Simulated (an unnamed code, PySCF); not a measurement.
Noncovalent pair: HF (SMILES F) (first 2 atoms) with CH4 (SMILES C); geometry from B3LYP-D3(BJ)/def2-TZVP, rigid monomers moved along the line of their centres of mass till H2···C3 is 4.13 Å.
(charge 0, multiplicity 1):
```tsv
atom	x (Å)	y (Å)	z (Å)
F	-0.3093	-0.0240	-0.3173
H	-0.2490	-0.0113	0.6076
C	0.1119	-0.0373	4.7191
H	-0.0914	0.9791	4.3793
H	0.1893	-0.0306	5.8047
H	-0.7030	-0.7030	4.4322
H	1.0548	-0.3935	4.3031
```

Counterpoise-corrected where a basis set is named; no monomer relaxation.

Frozen-core correlation. CBS: X⁻³ extrapolation of the correlation energy, Hartree–Fock from the larger set.

Codes used: unnamed code (Gaussian basis) for Hartree–Fock, density functionals and correlated methods; PySCF for the dispersion terms. Values without a source in brackets are computed.

PBE/def2-TZVPPD gives -0.20 kcal/mol for the interaction energy.

Task: How do the other levels lie against it? Give each less PBE: PBE-D3(BJ)/def2-TZVPPD, r2SCAN/def2-TZVPPD, PBE0/def2-TZVPPD, wB97M-V/def2-TZVPPD, MP2/CBS(aug-cc-pVDZ, aug-cc-pVTZ), CCSD(T)/CBS(aug-cc-pVDZ, aug-cc-pVTZ).

Result: PBE-D3(BJ)/def2-TZVPPD -0.08; r2SCAN/def2-TZVPPD 0.01; PBE0/def2-TZVPPD 0.01; wB97M-V/def2-TZVPPD -0.03; MP2/CBS(aug-cc-pVDZ, aug-cc-pVTZ) -0.02; CCSD(T)/CBS(aug-cc-pVDZ, aug-cc-pVTZ) -0.03 kcal/mol. 2 of 6 lie above PBE; the widest gap is to PBE-D3(BJ)/def2-TZVPPD.

The unnamed code is a first-principles code.
